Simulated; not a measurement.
Job for the program: R-PBE0/def2-TZVPP on C2H6S (SMILES CCS), a point of a torsion scan.

Input:
```yaml
crystal:
  periodic: [false, false, false]
  atoms:
    - {symbol: C, position_ang: [-0.82384071, 0.46366486, 0.10393498]}
    - {symbol: C, position_ang: [0.12434192, -0.70251343, -0.09158207]}
    - {symbol: S, position_ang: [1.77142395, -0.28881108, 0.61911300]}
    - {symbol: H, position_ang: [-1.79691687, 0.22578240, -0.32080527]}
    - {symbol: H, position_ang: [-0.43663582, 1.35431011, -0.38608631]}
    - {symbol: H, position_ang: [-0.94535866, 0.67908713, 1.16298286]}
    - {symbol: H, position_ang: [-0.23789607, -1.59029772, 0.42470570]}
    - {symbol: H, position_ang: [0.26748364, -0.92381126, -1.14953529]}
    - {symbol: H, position_ang: [2.19948846, -1.54406293, 0.72912577]}
basis:
  gaussian:
    orbitals: def2-TZVPP
hamiltonian:
  xc: {name: PBE0}
scf: {lower_state_search: off}
```

The log:

```
WARN dft: RAYON_NUM_THREADS=1 ignored (pool sized by the plan → 1); use --threads N
Functional definition: PBE0
these checks for a lower state are left out or cut short: stability, starts, cluster_reference, orbital_swaps, neighbouring_geometries, increment
integrals: 0.09 GiB planned
1029 factors; their error is unknown
mean field: 0.82 GiB planned
mean field evaluation 1: about -12995.9037 eV, gradient 5.1e1 eV
mean field evaluation 2: about -12992.1914 eV, gradient 6.2e1 eV
mean field evaluation 4: about -13002.0350 eV, gradient 2.6e0 eV
mean field evaluation 8: about -13002.0478 eV, gradient 2.1e-2 eV
mean field evaluation 16: about -13002.0459 eV, gradient 2.0e-5 eV
mean field -13002.04592799 eV, -477.8163747503 hartree, gradient 4.9e-6 eV, S^2 0.000000; 0 other end points of the search recorded, 0 dependent functions left out
reference -13002.04595492 eV, -477.8163757401 hartree; 17, 17 occupied and 171, 171 virtual orbitals, 1029 factors
Total energy: -13002.04595492 eV, -477.8163757401 hartree
Checks for a lower state left out: stability, starts, cluster_reference, orbital_swaps, neighbouring_geometries, increment
```

The calculation finished and met its thresholds.

Cost: roughly 1.7 core-seconds.
